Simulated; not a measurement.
# One shape, several levels: C4H10OS (diethyl sulfoxide)

Aim: a comparison of 3 runs (HF/6-31G*, revPBE/6-31G*, CCSD/6-31G*) of C4H10OS (diethyl sulfoxide). 

The results are computed with an electronic-structure code.

55 further runs of the same task are left out: 55 set aside as unsound or not needed. Runs told in other sessions of the task aren't counted.

## Step 1: The molecule

C4H10OS has 16 atoms, charge 0, and is taken as a singlet. SMILES: `CCS(=O)CC`. The C1–H7 distance was set to 1.638 Å, away from the relaxed value. At this shape a bond of the SMILES string is far longer than usual.

Bond lengths: C1–C2 1.513 Å, C2–S3 1.817 Å, S3–O4 1.486 Å, S3–C5 1.810 Å, C5–C6 1.515 Å, C1–H8 1.091 Å, C1–H9 1.092 Å, C2–H10 1.093 Å, C2–H11 1.094 Å, C5–H12 1.094 Å, C5–H13 1.092 Å, C6–H14 1.092 Å, C6–H15 1.092 Å, C6–H16 1.091 Å. Some angles: C1–C2–S3 113.8°, C2–S3–O4 107.0°, C2–S3–C5 98.3°, O4–S3–C5 106.7°, S3–C5–C6 109.2°, C1–C2–H10 110.9°, C1–C2–H11 113.6°, S3–C2–H10 103.3°, S3–C2–H11 106.9°, C2–C1–H8 112.2°. A long bond or contact: C1–H7 1.638 Å.

## Step 2: A single-point energy at HF/6-31G(d) (spherical functions) (run 1)

input.yaml reads:

```yaml
crystal:
  periodic: [false, false, false]
  atoms:
    - symbol: C
      position_ang: [-0.260622, 0.278190, 1.628983]
    - symbol: C
      position_ang: [0.331588, -0.878170, 0.853123]
    - symbol: S
      position_ang: [-0.397432, -1.105710, -0.795377]
    - symbol: O
      position_ang: [-1.865912, -0.935750, -0.646977]
    - symbol: C
      position_ang: [0.225018, 0.408070, -1.567987]
    - symbol: C
      position_ang: [-0.331362, 0.516160, -2.972967]
    - symbol: H
      position_ang: [0.152180, 0.168120, 3.210080]
    - symbol: H
      position_ang: [0.089948, 1.243830, 1.262003]
    - symbol: H
      position_ang: [-1.349632, 0.255110, 1.554603]
    - symbol: H
      position_ang: [0.126018, -1.828590, 1.352393]
    - symbol: H
      position_ang: [1.414318, -0.805340, 0.715463]
    - symbol: H
      position_ang: [1.317278, 0.343240, -1.560027]
    - symbol: H
      position_ang: [-0.090802, 1.251670, -0.950557]
    - symbol: H
      position_ang: [0.000308, 1.443430, -3.444187]
    - symbol: H
      position_ang: [-0.002652, -0.318760, -3.596117]
    - symbol: H
      position_ang: [-1.422282, 0.514840, -2.947997]
basis:
  gaussian:
    orbitals: 6-31G_st_-spherical.json
output: {orbitals: {seedname: orbitals}}
hamiltonian:
  xc: hf
accuracy: high
```

The basis set 6-31G* is read from a file made from the Basis Set Exchange's data (not shown).

Run with:

```
$ dft run input.yaml --threads 1 --pin off --max-ram 3480MiB --events-out events.jsonl --progress --plain --runs-dir runs
```

Standard output:

```text
Warning: RAYON_NUM_THREADS=1 ignored (pool sized by the plan → 1); use --threads N
Functional definition: HF
  name "HF"
  exchange = exact_x
  correlation = 0
2736 factors; integrals over basis functions are off by at most 1.2e-8 eV
mean field evaluation 1: about -17125.0804 eV, gradient 4.5e1 eV
mean field evaluation 2: about -17125.2277 eV, gradient 4.5e1 eV
mean field evaluation 4: about -17130.0157 eV, gradient 5.6e0 eV
mean field evaluation 8: about -17130.1115 eV, gradient 7.7e-2 eV
mean field evaluation 16: about -17130.1116 eV, gradient 2.6e-8 eV
mean field -17130.11159104 eV, -629.5199897640 hartree, gradient 2.6e-8 eV, S^2 0.000000; 0 other end points of the search recorded, 0 dependent functions left out
reference -17130.11159104 eV, -629.5199897640 hartree; 29, 29 occupied and 79, 79 virtual orbitals, 2736 factors
Total energy: -17130.11159104 eV, -629.5199897640 hartree
```

Run time: 3.9 s. Hardware: 1 thread of Intel Xeon 6975P-C (Granite Rapids), shared host; peak memory 0.41 GiB.

## Step 3: The energy at revPBE/6-31G(d) (spherical functions) (run 2)

input.yaml reads:

```yaml
basis:
  gaussian:
    orbitals: 6-31G_st_-spherical.json
crystal:
  periodic: [false, false, false]
  atoms:
    - {symbol: C, position_ang: [-0.260622, 0.278190, 1.628983]}
    - {symbol: C, position_ang: [0.331588, -0.878170, 0.853123]}
    - {symbol: S, position_ang: [-0.397432, -1.105710, -0.795377]}
    - {symbol: O, position_ang: [-1.865912, -0.935750, -0.646977]}
    - {symbol: C, position_ang: [0.225018, 0.408070, -1.567987]}
    - {symbol: C, position_ang: [-0.331362, 0.516160, -2.972967]}
    - {symbol: H, position_ang: [0.152180, 0.168120, 3.210080]}
    - {symbol: H, position_ang: [0.089948, 1.243830, 1.262003]}
    - {symbol: H, position_ang: [-1.349632, 0.255110, 1.554603]}
    - {symbol: H, position_ang: [0.126018, -1.828590, 1.352393]}
    - {symbol: H, position_ang: [1.414318, -0.805340, 0.715463]}
    - {symbol: H, position_ang: [1.317278, 0.343240, -1.560027]}
    - {symbol: H, position_ang: [-0.090802, 1.251670, -0.950557]}
    - {symbol: H, position_ang: [0.000308, 1.443430, -3.444187]}
    - {symbol: H, position_ang: [-0.002652, -0.318760, -3.596117]}
    - {symbol: H, position_ang: [-1.422282, 0.514840, -2.947997]}
accuracy: high
output: {orbitals: {seedname: orbitals}}
hamiltonian:
  xc: {name: revPBE}
```

The basis set 6-31G* is read from a file made from the Basis Set Exchange's data (not shown).

Run with:

```
$ dft run input.yaml --threads 1 --pin off --max-ram 3480MiB --events-out events.jsonl --progress --plain --runs-dir runs
```

Standard output:

```text
Warning: RAYON_NUM_THREADS=1 ignored (pool sized by the plan → 1); use --threads N
Functional definition: revPBE
  name "revPBE"
  parameter kappa = 1.245
  parameter beta = 0.06672455060314922
  exchange = pbe_x(kappa = kappa, mu = beta*pi^2/3)
  correlation = pbe_c(beta = beta)
2736 factors; integrals over basis functions are off by at most 1.2e-8 eV
mean field evaluation 1: about -17170.0984 eV, gradient 8.4e1 eV
mean field evaluation 2: about -17109.0172 eV, gradient 1.8e2 eV
mean field evaluation 4: about -17185.7205 eV, gradient 1.2e1 eV
mean field evaluation 8: about -17186.0673 eV, gradient 6.7e-1 eV
mean field evaluation 16: about -17186.0419 eV, gradient 4.2e-4 eV
mean field -17186.04193709 eV, -631.5753920705 hartree, gradient 4.4e-8 eV, S^2 0.000000; 0 other end points of the search recorded, 0 dependent functions left out
reference -17186.04194080 eV, -631.5753922066 hartree; 29, 29 occupied and 79, 79 virtual orbitals, 2736 factors
Total energy: -17186.04194080 eV, -631.5753922066 hartree
```

Wall time 7.5 s (1 thread of Intel Xeon 6975P-C (Granite Rapids), shared host); peak memory 0.37 GiB.

## Step 4: The energy at CCSD/6-31G(d) (spherical functions) (run 3)

Edit input.yaml of step 3 so:

```diff
@@ -1,4 +1 @@
-basis:
-  gaussian:
-    orbitals: 6-31G_st_-spherical.json
 crystal:
@@ -22,5 +19,10 @@
     - {symbol: H, position_ang: [-1.422282, 0.514840, -2.947997]}
+basis:
+  gaussian:
+    orbitals: 6-31G_st_-spherical.json
+correlation:
+  method: ccsd
+  frozen_orbitals: {C: 1, H: 0, O: 1, S: 5}
 accuracy: high
-output: {orbitals: {seedname: orbitals}}
-hamiltonian:
-  xc: {name: revPBE}
+scf:
+  omitted_lower_state_checks: [cluster_reference, increment]
```

The basis set 6-31G* is read from a file made from the Basis Set Exchange's data (not shown).

Run with:

```
$ dft run input.yaml --threads 1 --pin off --max-ram 3480MiB --events-out events.jsonl --progress --plain --runs-dir runs
```

Standard output:

```text
Warning: RAYON_NUM_THREADS=1 ignored (pool sized by the plan → 1); use --threads N
[... 4 set-up lines as earlier in the session ...]
these checks for a lower state are left out or cut short: cluster_reference, increment
2736 factors; integrals over basis functions are off by at most 1.2e-8 eV
mean field evaluation 1: about -17125.0804 eV, gradient 4.5e1 eV
mean field evaluation 2: about -17125.2277 eV, gradient 4.5e1 eV
mean field evaluation 4: about -17130.0157 eV, gradient 5.6e0 eV
mean field evaluation 8: about -17130.1115 eV, gradient 7.7e-2 eV
mean field evaluation 16: about -17130.1116 eV, gradient 2.6e-8 eV
mean field -17130.11159104 eV, -629.5199897640 hartree, gradient 2.6e-8 eV, S^2 0.000000; 0 other end points of the search recorded, 0 dependent functions left out
10 core orbitals not correlated: weight in the atoms' cores, before any rotation towards them, 1.000 or more for the frozen orbitals, at most 0.000 for the correlated occupied ones
reference -17130.11159104 eV, -629.5199897640 hartree; 19, 19 occupied and 79, 79 virtual orbitals, 2736 factors
second order -22.83203565 eV of doubles, -0.00000000 eV of singles
cycle   1  -23.71740313 eV  change   -8.9e-1 eV  update   1.3e-1
cycle   2  -24.43812386 eV  change   -7.2e-1 eV  update   4.5e-2
cycle   3  -24.68049886 eV  change   -2.4e-1 eV  update   2.6e-2
cycle   4  -24.68866607 eV  change   -8.2e-3 eV  update   6.6e-3
cycle   5  -24.68660304 eV  change    2.1e-3 eV  update   2.9e-3
cycle   6  -24.68644935 eV  change    1.5e-4 eV  update   9.9e-4
cycle   7  -24.68606074 eV  change    3.9e-4 eV  update   4.5e-4
cycle   8  -24.68596439 eV  change    9.6e-5 eV  update   1.6e-4
cycle   9  -24.68601392 eV  change   -5.0e-5 eV  update   6.3e-5
cycle  10  -24.68602576 eV  change   -1.2e-5 eV  update   2.5e-5
cycle  11  -24.68601166 eV  change    1.4e-5 eV  update   1.2e-5
cycle  12  -24.68601991 eV  change   -8.2e-6 eV  update   5.9e-6
cycle  13  -24.68602042 eV  change   -5.1e-7 eV  update   2.0e-6
cycle  14  -24.68602314 eV  change   -2.7e-6 eV  update   8.6e-7
cycle  15  -24.68602416 eV  change   -1.0e-6 eV  update   3.4e-7
cycle  16  -24.68602424 eV  change   -7.8e-8 eV  update   1.4e-7
cycle  17  -24.68602427 eV  change   -3.1e-8 eV  update   7.2e-8
cycle  18  -24.68602429 eV  change   -1.9e-8 eV  update   4.5e-8
cycle  19  -24.68602427 eV  change    2.4e-8 eV  update   1.4e-7
cycle  20  -24.68602429 eV  change   -2.6e-8 eV  update   3.1e-8
cycle  21  -24.68602429 eV  change    2.2e-9 eV  update   1.0e-8
cycle  22  -24.68602429 eV  change   -2.3e-9 eV  update   4.1e-9
Total energy: -17154.79761533 eV, -630.4271844240 hartree
Checks for a lower state left out: cluster_reference, increment
```

Wall time 30 s (1 thread of Intel Xeon 6975P-C (Granite Rapids), shared host); peak memory 0.99 GiB.

## Step 5: The series

```csv
run,level,frozen core orbitals,energy (Eh),HOMO energy (eV),LUMO energy (eV),HOMO–LUMO gap (eV),wall time
1,HF/6-31G* (spherical functions),–,-629.519990,-9.71,3.66,13.37,3.9 s
2,revPBE/6-31G* (spherical functions),–,-631.575392,-4.84,-1.07,3.77,7.5 s
3,CCSD/6-31G* (spherical functions),10,-630.427184,–,–,–,30 s
```

## Step 6: Results

```
                                           quantity          value
                                run 3: total energy  -630.42718 Eh
run 3: correlation energy (10 core orbitals frozen)     -907.2 mEh
                               run 3: T1 diagnostic          0.014
```

In runs 1, 2 a closed-shell determinant meets a far-stretched bond; if it breaks into open shells, such a determinant describes it badly, and no broken-symmetry solution was shown. All runs together took 41 s, the longest 30 s.
